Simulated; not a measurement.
What each rung costs, and what it gives

The pair of OH⁻ (SMILES [OH-], atoms 1–2) and C3H3N (SMILES C=CC#N, atoms 3–9), both closed shells, in one local arrangement (a lower one may exist), relaxed at PBE0-D4/def2-TZVPD:

```
atom    x (Å)    y (Å)    z (Å)
  O1  -1.3521  -0.0156  -1.5472
  H2  -1.7632  -0.8215  -1.8831
  C3   1.0611   0.4286   1.1440
  C4   0.1998   0.5506   0.1369
  C5  -0.5077  -0.6075  -0.4796
  N6  -0.4572  -1.8028  -0.2210
  H7   1.2667  -0.5607   1.5446
  H8   1.5635   1.2894   1.5754
  H9  -0.0109   1.5397  -0.2700
```

Interaction energies are counterpoise-corrected; the time is that of the whole pair.

Computed with an electronic-structure code (basis: as named in each row); correlated methods freeze the cores. B3LYP uses VWN-RPA correlation. Extrapolation: Hartree–Fock as exp(−7.88 √X), correlation as X^−2.97.

Times are rough, for one single point on 4 threads of a shared host (Arm Neoverse V1).

The estimate by CCSD(T) at an estimated basis limit (MP2 extrapolated from triple and quadruple zeta, plus CCSD(T) − MP2 in triple zeta) is -42.87 kcal/mol.

| method | basis | time (s) | interaction energy (kcal/mol) | method less estimate |
| --- | --- | --- | --- | --- |
| HF | STO-3G | under 1 | -63.36 | -20.48 |
| PBE-D4 | STO-3G | under 1 | -68.27 | -25.39 |
| SPW92 | def2-SVP | under 1 | -74.57 | -31.69 |
| B3LYP-D4 | 6-31G | under 1 | -51.35 | -8.47 |
| PBE-D4 | def2-SVP | under 1 | -60.48 | -17.61 |
| PBE0-D4 | def2-SVP | under 1 | -64.88 | -22.00 |
| revPBE-D4 | def2-TZVPPD | 3 | -45.71 | -2.84 |
| BLYP-D4 | def2-TZVPPD | 3 | -40.96 | 1.91 |
| wB97M-V | def2-SVP | 3 | -59.36 | -16.48 |
| PBE0-D4 | def2-TZVPPD | 3 | -53.74 | -10.87 |
| PBE-D4 | def2-TZVPPD | 3 | -48.04 | -5.16 |
| B3LYP-D4 | def2-TZVPPD | 3 | -46.84 | -3.96 |
| HSE06-D4 | def2-TZVPPD | 3 | -53.79 | -10.92 |
| CCSD(T) | def2-SVP | 3 | -40.51 | 2.36 |
| r2SCAN-D4 | def2-TZVPPD | 4 | -51.42 | -8.54 |
| B2PLYP | def2-TZVPPD | 6 | -40.58 | 2.30 |
| wB97X-V | def2-TZVPPD | 8 | -49.95 | -7.08 |
| B97M-V | def2-TZVPPD | 9 | -49.84 | -6.97 |
| wB97M-V | def2-TZVPPD | 9 | -48.61 | -5.74 |
| MP2 | def2-QZVPPD | 26 | -38.73 | 4.14 |
| CCSD(T) | def2-TZVPPD | 190 | -38.55 | 4.32 |

T1 diagnostic: at most 0.026. The restricted Hartree–Fock reference is unstable towards an unrestricted one at one or more of these structures.
